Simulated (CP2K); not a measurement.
# [CF3]+ (SMILES F[C+](F)F): revPBE-D3(BJ)/TZV2P-MOLOPT-PBE-GTH (core potential)

What is the vertical ionisation energy of [CF3]+ at revPBE-D3(BJ)/TZV2P-MOLOPT-PBE-GTH (core potential)? 

The calculation is run with CP2K 2026.2.

1 further run of the same task is left out (set aside as unsound or not needed).

### 1 The molecule

The species is [CF3]+ (4 atoms), meant as a singlet with charge +1. As SMILES, `F[C+](F)F`. The shape is that of a PBE0-D4/def2-TZVP optimisation.

Bond lengths: F1–C2 1.230 Å, C2–F3 1.230 Å, C2–F4 1.230 Å. Angles: F1–C2–F3 120.0°, F1–C2–F4 120.0°, F3–C2–F4 120.0°.

### 2 A single-point energy at revPBE-D3(BJ)/TZV2P-MOLOPT-PBE-GTH (core potential)

The input, run.inp:

```
&GLOBAL
    PROJECT_NAME run
    RUN_TYPE ENERGY
    PRINT_LEVEL MEDIUM
&END GLOBAL

&FORCE_EVAL
    METHOD Quickstep
    &DFT
        BASIS_SET_FILE_NAME BASIS_MOLOPT_UZH
        POTENTIAL_FILE_NAME POTENTIAL_UZH
        CHARGE 1
        MULTIPLICITY 1
        &QS
            METHOD GPW
            EPS_DEFAULT 1.0E-10
        &END QS
        &MGRID
            CUTOFF 400
            REL_CUTOFF 50
            NGRIDS 4
        &END MGRID
        &POISSON
            PERIODIC NONE
            POISSON_SOLVER MULTIPOLE
        &END POISSON
        &SCF
            SCF_GUESS ATOMIC
            EPS_SCF 1.0E-06
            MAX_SCF 40
            &OT ON
                MINIMIZER CG
                PRECONDITIONER FULL_SINGLE_INVERSE
            &END OT
            &OUTER_SCF
                EPS_SCF 1.0E-06
                MAX_SCF 5
            &END OUTER_SCF
        &END SCF
        &XC
            &XC_FUNCTIONAL
                &PBE
                    PARAMETRIZATION REVPBE
                &END PBE
            &END XC_FUNCTIONAL
            &VDW_POTENTIAL
                POTENTIAL_TYPE PAIR_POTENTIAL
                &PAIR_POTENTIAL
                    TYPE DFTD3(BJ)
                    PARAMETER_FILE_NAME dftd3.dat
                    REFERENCE_FUNCTIONAL revPBE
                    R_CUTOFF 15
                &END PAIR_POTENTIAL
            &END VDW_POTENTIAL
        &END XC
        &PRINT
            &MOMENTS
                PERIODIC F
                REFERENCE COM
                MAX_MOMENT 1
            &END MOMENTS
            &MO_CUBES
                NLUMO 3
                NHOMO -1
                WRITE_CUBE F
            &END MO_CUBES
            &HIRSHFELD OFF
            &END HIRSHFELD
        &END PRINT
    &END DFT
    &SUBSYS
        &CELL
            ABC [angstrom] 8.3 9.1 8.6
            PERIODIC NONE
        &END CELL
        &COORD
            SCALED T
            F    0.57880120   0.48110989   0.59136047
            C    0.49463253   0.49370330   0.47445349
            F    0.42119880   0.38673626   0.42336047
            F    0.48390964   0.61326374   0.40863953
        &END COORD
        &KIND F
            BASIS_SET TZV2P-MOLOPT-PBE-GTH-q7
            POTENTIAL GTH-PBE-q7
        &END KIND
        &KIND C
            BASIS_SET TZV2P-MOLOPT-PBE-GTH-q4
            POTENTIAL GTH-PBE-q4
        &END KIND
    &END SUBSYS
&END FORCE_EVAL
```

Run with:

```console
$ OMP_NUM_THREADS=1 cp2k.psmp -i run.inp > run.out 2>&1
```

Log:

```text
CP2K| version string:                                       CP2K version 2026.2
[...]
 GLOBAL| Method name                                                        CP2K
[...]
 GLOBAL| Run type                                                         ENERGY
[...]
 DFT| Spin restricted Kohn-Sham (RKS) calculation                            RKS
 DFT| Multiplicity                                                             1
[...]
 DFT| Charge                                                                   1
[...]
 FUNCTIONAL| PBE:
[...]
 QS| Method:                                                                 GPW
[...]
 QS| Density cutoff [a.u.]:                                                200.0
[...]
 QS| Relative density cutoff [a.u.]:                                        25.0
[...]
                             - Atoms:                                          4
[...]
                             - Spherical basis functions:                    116
[...]
 Number of electrons:                                                         24
[...]
     1 OT CG       0.80E-01    0.6     0.18945047       -74.6201307907 -7.46E+01
[...]
     3 OT CG       0.11E+00    0.6     0.00000092       -78.0919143573 -4.54E-10
  *** SCF run converged in     3 steps ***
[...]
  Overlap energy of the core charge distribution:               0.00000024613255
  Self energy of the core charge distribution:               -206.39155438347598
  Core Hamiltonian energy:                                     58.20995597697754
  Hartree energy:                                              85.55716658531638
  Exchange-correlation energy:                                -15.46409279963697
  Dispersion energy:                                           -0.00338998257526
  Total energy:                                               -78.09191435726174
[...]
                     Mulliken Population Analysis
 #  Atom  Element  Kind  Atomic population                           Net charge
       1     F        1          7.056952                             -0.056952
       2     C        2          2.830520                              1.169480
       3     F        1          7.056557                             -0.056557
       4     F        1          7.055971                             -0.055971
 # Total charge                             24.000000                  1.000000
[...]
  Dipole moment [Debye]
    X=  0.1956640E-02 Y= -0.1070805E-02 Z=  0.1271116E-02  Total=      0.0025673
[...]
 HOMO - LUMO gap [eV] :    7.837689
 ENERGY| Total FORCE_EVAL ( QS ) energy [hartree]            -78.091914357261743
[...]
```


### 3 Doublet [CF3]2+

The input, qs.inp:

```
&GLOBAL
 PROJECT_NAME qs
 RUN_TYPE ENERGY
 PRINT_LEVEL MEDIUM
&END GLOBAL

&FORCE_EVAL
 METHOD QUICKSTEP
 &DFT
  BASIS_SET_FILE_NAME BASIS_MOLOPT_UZH
  POTENTIAL_FILE_NAME POTENTIAL_UZH
  CHARGE 2
  MULTIPLICITY 2
  UNRESTRICTED_KOHN_SHAM T
  &QS
   METHOD GPW
   EPS_DEFAULT 1.0E-10
  &END QS
  &MGRID
   CUTOFF 400
   REL_CUTOFF 50
   NGRIDS 4
  &END MGRID
  &POISSON
   PERIODIC NONE
   POISSON_SOLVER MULTIPOLE
  &END POISSON
  &SCF
   SCF_GUESS ATOMIC
   EPS_SCF 1.0E-06
   MAX_SCF 40
   &OT ON
    MINIMIZER CG
    PRECONDITIONER FULL_ALL
   &END OT
   &OUTER_SCF
    EPS_SCF 1.0E-06
    MAX_SCF 8
   &END OUTER_SCF
  &END SCF
  &XC
   &XC_FUNCTIONAL
    &PBE
     PARAMETRIZATION REVPBE
    &END PBE
   &END XC_FUNCTIONAL
   &VDW_POTENTIAL
    POTENTIAL_TYPE PAIR_POTENTIAL
    &PAIR_POTENTIAL
     TYPE DFTD3(BJ)
     PARAMETER_FILE_NAME dftd3.dat
     REFERENCE_FUNCTIONAL revPBE
     R_CUTOFF 15
    &END PAIR_POTENTIAL
   &END VDW_POTENTIAL
  &END XC
  &PRINT
   &MOMENTS
    PERIODIC F
    REFERENCE COM
    MAX_MOMENT 1
   &END MOMENTS
   &MO_CUBES
    NLUMO 3
    NHOMO -1
    WRITE_CUBE F
   &END MO_CUBES
   &HIRSHFELD OFF
   &END HIRSHFELD
  &END PRINT
 &END DFT
 &SUBSYS
  &CELL
   ABC [angstrom] 8.3 9.1 8.6
   PERIODIC NONE
  &END CELL
  &COORD
   UNIT bohr
   F      1.3201627    -0.2165626     1.8999306
   C      0.0000000     0.0000000     0.0000000
   F     -1.1517881    -1.8394594    -0.8303457
   F     -0.1681856     2.0560220    -1.0695850
  &END COORD
  &TOPOLOGY
   &CENTER_COORDINATES
   &END CENTER_COORDINATES
  &END TOPOLOGY
  &KIND F
   BASIS_SET TZV2P-MOLOPT-PBE-GTH-q7
   POTENTIAL GTH-PBE-q7
  &END KIND
  &KIND C
   BASIS_SET TZV2P-MOLOPT-PBE-GTH-q4
   POTENTIAL GTH-PBE-q4
  &END KIND
 &END SUBSYS
&END FORCE_EVAL
```

Run with:

```console
$ OMP_NUM_THREADS=1 cp2k.psmp -i qs.inp -o qs.out
```

Log, cut to the lines that bear on the results:

```text
CP2K| version string:                                       CP2K version 2026.2
[...]
 GLOBAL| Method name                                                        CP2K
[...]
 GLOBAL| Run type                                                         ENERGY
[...]
 DFT| Spin unrestricted (spin-polarized) Kohn-Sham calculation               UKS
 DFT| Multiplicity                                                             2
[...]
 DFT| Charge                                                                   2
[...]
 FUNCTIONAL| PBE:
[...]
 QS| Method:                                                                 GPW
[...]
 QS| Density cutoff [a.u.]:                                                200.0
[...]
 QS| Relative density cutoff [a.u.]:                                        25.0
[...]
                             - Atoms:                                          4
[...]
                             - Spherical basis functions:                    116
[...]
 Number of electrons:                                                         12
[...]
     1 OT CG       0.15E+00    1.0     0.08766004       -74.0302475894 -7.40E+01
[...]
     7 OT CG       0.11E+00    1.0     0.00000044       -77.2031077627 -3.43E-10
  *** SCF run converged in     7 steps ***
[...]
  Overlap energy of the core charge distribution:               0.00000024613274
  Self energy of the core charge distribution:               -206.39155438347598
  Core Hamiltonian energy:                                     57.19924435254811
  Hartree energy:                                              86.92875787351363
  Exchange-correlation energy:                                -14.93616586885204
  Dispersion energy:                                           -0.00338998259046
  Total energy:                                               -77.20310776272400
[...]
                     Mulliken Population Analysis
 #  Atom  Element  Kind  Atomic population (alpha,beta) Net charge  Spin moment
       1     F        1         3.551349     3.200535     0.248115     0.350814
       2     C        2         1.347128     1.398272     1.254600    -0.051143
       3     F        1         3.550917     3.200706     0.248377     0.350211
[...]
  Dipole moment [Debye]
    X=  0.2874184E-02 Y= -0.2145151E-02 Z=  0.3567510E-02  Total=      0.0050586
[...]
 HOMO - LUMO gap [eV] :    1.416524
 ENERGY| Total FORCE_EVAL ( QS ) energy [hartree]            -77.203107762724002
[...]
```

Hardware: 1 thread of Arm Neoverse V2, shared host; peak memory 0.74 GiB.

### 4 What came out

At revPBE-D3(BJ)/TZV2P-MOLOPT-PBE-GTH (core potential):

| quantity | value |
| --- | --- |
| singlet [CF3]+: total energy | -78.09191 Eh |
| singlet [CF3]+: HOMO energy | -19.41 eV |
| singlet [CF3]+: LUMO energy | -11.57 eV |
| singlet [CF3]+: HOMO–LUMO gap | 7.84 eV |
| singlet [CF3]+: dispersion energy | -8.90 kJ/mol |
| doublet [CF3]2+: total energy | -77.20311 Eh |
| doublet [CF3]2+: HOMO energy (highest over α and β) | -30.40 eV |
| doublet [CF3]2+: LUMO energy (lowest over α and β) | -28.98 eV |
| doublet [CF3]2+: dispersion energy | -8.90 kJ/mol |
| doublet [CF3]2+: ⟨S²⟩ | 0.753 |
| vertical ionisation energy (to the doublet dication) | 24.186 eV |

In words: The vertical ionisation energy comes to 24.19 eV (558 kcal/mol). The negative HOMO energy of the first species, 19.41 eV, lies 4.78 eV below that difference.
